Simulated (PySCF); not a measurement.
**Adiabatic electron affinity: calculation against experiment**

Level of theory: ωB97X-D3(BJ)/ma-def2-TZVP single points in PySCF, grid level 2; every species was optimised with PBE0-D3(BJ)/ma-def2-SVP. The prefix ma- adds one diffuse s and one diffuse p function on all atoms but H. ωB97X-D3(BJ) is ωB97X-V with D3(BJ) in place of VV10. Zero-point energies come from unscaled PBE0-D3(BJ)/ma-def2-SVP harmonic frequencies.

| molecule | computed / eV | measured / eV | difference |
| --- | --- | --- | --- |
| carbon monosulfide, `[C-]#[S+]` (CS) | 0.26 | 0.20 | 0.06 |
| `S=C=S` (CS2) | 0.62 | 0.55 | 0.06 |
| diphosphorus, `P#P` (P2) | 0.72 | 0.59 | 0.13 |
| `N#C/C=C/C#N` (C4H2N2) | 1.50 | 1.25 | 0.25 |
| `[CH2]C#N` (C2H2N•, doublet) | 1.57 | 1.54 | 0.04 |
| sulfur dimer, `[S][S]` (S2, triplet) | 1.72 | 1.66 | 0.05 |
| `F[C](F)F` (CF3•, doublet) | 1.80 | 1.82 | -0.02 |
| propylthio radical, `CCC[S]` (C3H7S•, doublet) | 1.91 | 2.00 | -0.09 |

Measured values: NIST Chemistry WebBook, evaluated or the median of agreeing entries. Mean signed difference 0.06 eV, mean absolute 0.09 eV, over these rows.

The electron affinity listed for CS2 is that of Cavanagh and co-workers (2012); older determinations in the same table scatter, 0.89 eV by photoelectron spectroscopy (1986) among them.

Q: What do calculation and experiment give for `C=S` (CH2S)?

A: Computed 0.65 eV, measured 0.47 eV.

Differences come from unrounded values, so a last digit can differ from that of the printed terms.

Run times: 9 timed runs behind this (inputs of 2 to 11 atoms) took 22 s to 24 min of wall time each (median 67 s), on one thread of various Arm Neoverse processors. The hosts were shared with other jobs.
